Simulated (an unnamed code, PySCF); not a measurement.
Noncovalent pair: HF (SMILES F) (first 2 atoms) with HF (SMILES F); geometry from B3LYP-D3(BJ)/def2-TZVP, rigid monomers moved along the line of their centres of mass till H2···F3 is 3.25 Å.
(charge 0, multiplicity 1):
```tsv
atom	x (Å)	y (Å)	z (Å)
F	-0.0844	0.7166	-0.1492
H	-0.0478	0.5509	0.7670
F	0.6096	-0.4995	3.7693
H	1.2844	-1.1363	3.7666
```

Counterpoise-corrected where a basis set is named; no monomer relaxation.

Correlated levels freeze the cores. CBS(a, b) extrapolates the correlation energy as X⁻³ and adds the Hartree–Fock energy of set b.

Codes used: unnamed code; PySCF for the dispersion terms. Values without a source in brackets are computed.

PBE/def2-TZVPPD gives -5.2 kJ/mol for the interaction energy.

Problem. How do the other levels lie against it? Give each less PBE: PBE-D3(BJ)/def2-TZVPPD, r2SCAN/def2-TZVPPD, PBE0/def2-TZVPPD, wB97M-V/def2-TZVPPD, MP2/CBS(aug-cc-pVTZ, aug-cc-pVQZ), CCSD(T)/CBS(aug-cc-pVTZ, aug-cc-pVQZ).

Solution. PBE-D3(BJ)/def2-TZVPPD -0.3; r2SCAN/def2-TZVPPD 0.0; PBE0/def2-TZVPPD 0.0; wB97M-V/def2-TZVPPD -0.1; MP2/CBS(aug-cc-pVTZ, aug-cc-pVQZ) -0.2; CCSD(T)/CBS(aug-cc-pVTZ, aug-cc-pVQZ) -0.2 kJ/mol. 1 of 6 lie above PBE; the widest gap is to PBE-D3(BJ)/def2-TZVPPD.
